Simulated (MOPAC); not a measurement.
**AlNH3Cl (SMILES [NH2][AlH][Cl]) at MNDOD**

Aim: the vertical ionisation energy of AlNH3Cl at MNDOD, from 2 runs. 

The results are computed with MOPAC 23.2.5.

3 further runs of the same task are left out: 2 that didn't finish, 1 set aside as unsound or not needed.

## Step 1: The molecule

AlNH3Cl: 6 atoms, total charge 0, spin state singlet. As SMILES, `[NH2][AlH][Cl]`. Geometry: optimised at MNDOD.

Bond lengths: N1–Al2 1.794 Å, Al2–Cl3 2.101 Å, N1–H4 1.003 Å, N1–H5 1.004 Å, Al2–H6 1.435 Å. Angles: N1–Al2–Cl3 119.7°, N1–Al2–H6 120.6°, Cl3–Al2–H6 119.7°, Al2–N1–H4 125.0°, Al2–N1–H5 125.6°, H4–N1–H5 109.4°.

## Step 2: Vibrational wavenumbers at MNDOD

mol.mop reads:

```
MNDOD FORCE THERMO(298,398,100) AUX(PRECISION=9) THREADS=1
frequencies of AlClH3N

N     -0.649317 1     0.281190 1    -0.738711 1
Al     0.479497 1    -0.088704 1     0.605267 1
Cl     1.433800 1    -1.959068 1     0.680395 1
H     -1.146047 1     1.145598 1    -0.852125 1
H     -0.883486 1    -0.338874 1    -1.492301 1
H      0.737095 1     0.881849 1     1.630661 1
```

Run with:

```bash
$ mopac mol.mop
```

mol.out:

```text
MOPAC v23.2.5
MNDOD CALCULATION RESULTS
[...]
           Empirical Formula: H3 N Al Cl  =     6 atoms
      MOLECULAR POINT GROUP   :   Cs
[...]
 DIPOLE           X         Y         Z       TOTAL
 POINT-CHG.    -1.194    -0.048     0.000     1.195
 HYBRID        -0.688    -0.193     0.000     0.714
 SUM           -1.882    -0.240     0.000     1.897
          GRADIENT NORM =   0.00574
[...]
          ZERO POINT ENERGY      22.271 KCAL/MOL
[...]
 FREQUENCY           191.77         N 1 -- Al2         +36.6% (344.2%)      0.9%
[...]
 FREQUENCY           359.96         N 1 -- H 5         +43.8% ( 82.0%)      0.0%
[...]
 FREQUENCY          1772.61         N 1 -- H 5         +47.8% ( 58.6%)      2.7%
[...]
 FREQUENCY          2038.10         Al2 -- H 6         +99.6% (100.0%)    100.0%
[...]
 FREQUENCY          3583.16         N 1 -- H 5         +52.7% ( 74.1%)     97.8%
[...]
 FREQUENCY          3618.89         N 1 -- H 4         +53.1% ( 71.9%)     97.5%
[...]
   TEMP. (K)   PARTITION FUNCTION   H.O.F.    ENTHALPY  HEAT CAPACITY ENTROPY
                                   KCAL/MOL   CAL/MOLE    CAL/K/MOL  CAL/K/MOL
 298.00  VIB.     0.2706D+01                  1101.2000     8.9002     5.6736
         ROT.     0.5387D+05                   888.3052     2.9809    24.6307
         INT.     0.1458D+06                  1989.5052    11.8811    30.3042
         TRA.     0.6849D+27                  1480.5087     4.9681    39.0306
         TOT.                      -59.950    3470.0139    16.8493    69.3349
 298.00  VIB.     0.2706D+01                  1101.2000     8.9002     5.6736
         ROT.     0.5387D+05                   888.3052     2.9809    24.6307
[...]
           FORCE CONSTANT IN CARTESIAN COORDINATES (Millidynes/A)
    ATOM   CHEMICAL       X               Y               Z
   NUMBER   SYMBOL  FORCE CONSTANT  FORCE CONSTANT  FORCE CONSTANT
      1       N        9.684376        9.668262        0.495718
      2      Al        5.226369        4.086630        0.727111
      3      Cl        0.843177        2.243639        0.066544
      4       H        3.049628        5.214468        0.112391
      5       H        3.106106        5.154625        0.114839
      6       H        0.866693        1.841276        0.139771
[...]
 * JOB ENDED NORMALLY *
[...]
```

Wall time 0.16 s (1 thread of Arm Neoverse N1, shared host).

## Step 3: The doublet cation: a single-point energy at MNDOD

calc.mop reads:

```
MNDOD CHARGE=1 DISP 1SCF DOUBLET UHF AUX(PRECISION=9) THREADS=1
AlClH3N energy

N -0.649317 1 0.281190 1 -0.738711 1
Al 0.479497 1 -0.088704 1 0.605267 1
Cl 1.433800 1 -1.959068 1 0.680395 1
H -1.146047 1 1.145598 1 -0.852125 1
H -0.883486 1 -0.338874 1 -1.492301 1
H 0.737095 1 0.881849 1 1.630661 1
```

Run with:

```bash
$ mopac calc.mop
```

calc.out:

```text
MOPAC v23.2.5
MNDOD CALCULATION RESULTS
[...]
           Empirical Formula: H3 N Al Cl  =     6 atoms
      MOLECULAR POINT GROUP   :   Cs
[...]
     SCF FIELD WAS ACHIEVED
[...]
                              SUM =        175.38464 KCAL/MOL = FINAL HEAT OF FORMATION
          TOTAL ENERGY            =       -555.82007 EV
          ELECTRONIC ENERGY       =      -1215.34336 EV
          CORE-CORE REPULSION     =        659.52329 EV
          COSMO AREA              =        106.95 SQUARE ANGSTROMS
          COSMO VOLUME            =         93.48 CUBIC ANGSTROMS
          IONIZATION POTENTIAL    =         16.422500 EV
          ALPHA SOMO LUMO (EV)    =        -16.438 -5.219
          BETA  SOMO LUMO (EV)    =        -16.423 -9.459
          NO. OF ALPHA ELECTRONS  =          9
          NO. OF BETA  ELECTRONS  =          8
          MOLECULAR WEIGHT        =         79.4649         POINT GROUP:  Cs
[...]
                             CARTESIAN COORDINATES
   1    N       -0.649317000     0.281190000    -0.738711000
   2   Al        0.479497000    -0.088704000     0.605267000
   3   Cl        1.433800000    -1.959068000     0.680395000
   4    H       -1.146047000     1.145598000    -0.852125000
   5    H       -0.883486000    -0.338874000    -1.492301000
   6    H        0.737095000     0.881849000     1.630661000
           Empirical Formula: H3 N Al Cl  =     6 atoms
      MOLECULAR POINT GROUP   :   Cs
[...]
              NET ATOMIC CHARGES AND DIPOLE CONTRIBUTIONS
  ATOM NO.   TYPE          CHARGE      No. of ELECS.   s-Pop       p-Pop       d-Pop
    1          N           0.029008        4.9710     1.54402     3.42698
    2         Al           0.692983        2.3070     0.79812     1.25426     0.25464
    3         Cl          -0.006241        7.0062     1.94579     5.04811     0.01234
    4          H           0.234661        0.7653     0.76534
    5          H           0.235019        0.7650     0.76498
    6          H          -0.185430        1.1854     1.18543
 DIPOLE           X         Y         Z       TOTAL
 POINT-CHG.    -4.709     3.928    -3.982     7.311
 HYBRID        -0.963     0.612    -0.944     1.481
 SUM           -5.671     4.539    -4.927     8.777
[...]
                    (S**2)  =    0.755343
[...]
 * JOB ENDED NORMALLY *
[...]
```

Run time: 0.12 s. Hardware: 1 thread of Arm Neoverse N1, shared host.

## Step 4: What came out

Level: MNDOD.

```
                                          quantity           value
                   run 2, MNDOD: heat of formation  -59.9 kcal/mol
          run 2, MNDOD: lowest harmonic wavenumber        192 cm⁻¹
         run 2, MNDOD: highest harmonic wavenumber       3619 cm⁻¹
                   run 2, MNDOD: zero-point energy     93.2 kJ/mol
                      doublet cation: total energy    -20.42601 Eh
        doublet cation: HOMO energy (over α and β)       -16.42 eV
        doublet cation: LUMO energy (over α and β)        -9.46 eV
                 doublet cation: heat of formation  175.4 kcal/mol
                              doublet cation: ⟨S²⟩           0.755
vertical ionisation energy (to the doublet cation)       10.205 eV
```

Removing an electron at fixed nuclei costs 10.21 eV (985 kJ/mol). All 12 modes (run 2, MNDOD) are real, so the shape is a minimum at this level.
